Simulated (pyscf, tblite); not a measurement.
**Routes from HB=O + SiH₄**

Candidate steps break at most two bonds and form at most two. Each was searched with GFN2-xTB (tblite) first. Single points on ωB97X-D3(BJ)/def2-SVP structures (PySCF, gas phase). MP2 and CC: frozen core, UHF for open shells. ΔMP2 is the change of the MP2 total energy from the triple- to the quadruple-zeta basis. Energies: CCSD(T)/def2-TZVPP + ΔMP2(QZVPP), kJ/mol, from the separated reactants, singlet surface; ΔG‡ with ideal gas, 1 atm, RRHO with modes under 100 cm⁻¹ raised to 100, one conformer, R ln 2 for chiral ones without a mode under 150 cm⁻¹.

```
products                                                             type    ΔE‡      ΔE  ΔG‡ 298 K  ΔG‡ 900 K  ν‡ (cm⁻¹)
-----------------------  ------------------------------------------------  -----  ------  ---------  ---------  ---------
H₂B–O–SiH₃               addition across a multiple bond or ene-type step   78.8  -121.3      120.9      200.4       401i
H₂B–OH + SiH₂ [singlet]                       concerted two-bond exchange  208.7  +191.7      238.0      309.1      1563i
```

Row 2: On the product side the descent ends in a bound adduct, 54.2 kJ/mol under the separated species and 55.0 kJ/mol under the saddle at ωB97X-D3(BJ)/def2-TZVP. 

Candidates for which no direct saddle was found, with how the search ended (this doesn't prove that none exists):
- B–O–SiH₃ + H₂: search ended on a saddle between other species
- HO–BH–SiH₃: saddle found joins the same species on both sides

Plain bond fissions and candidates not yet searched are not listed, and one of them may be faster. Each barrier is that of the saddle found; lower ones may exist. The CCSD(T) − MP2 part came from the unnamed code, without density fitting, on the same reference.
